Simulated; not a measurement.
in.yaml

```yaml
crystal:
  periodic: [false, false, false]
  atoms:
    - {symbol: Si, position_ang: [0.000000, 0.000000, 0.327533]}
    - {symbol: Mg, position_ang: [0.000000, 0.000000, -2.151667]}
    - {symbol: H, position_ang: [0.000000, 0.000000, 1.824133]}
basis:
  gaussian: {orbitals: 6-31G}
magnetization: {spin_polarized: false, initial_magnetization: 3}
correlation: {method: fic_mrcisd_q, electrons: all, active_space: {window: {electrons: 5, orbitals: 5}, states: [{multiplicity: 4, weights: [0]}]}}
```

```sh
$ dft run in.yaml --threads 1 --pin off --events-out ev --progress --plain --max-ram 2393MiB
```

(1) One thing in this input was set wrong on purpose, beside settings that are merely unusual. What is the gravest fault, and what does the program do?

Results:

(1) Impossible set of states or weights. How the run ends: refused.
```
Error: set 0 asks for 1 states and needs as many positive weights; it has [0.0]
```

The run behind this (3 atoms in its input) lasted 0.03 s of wall time on one thread of Arm Neoverse V2. The host was shared, and the program was a development build.
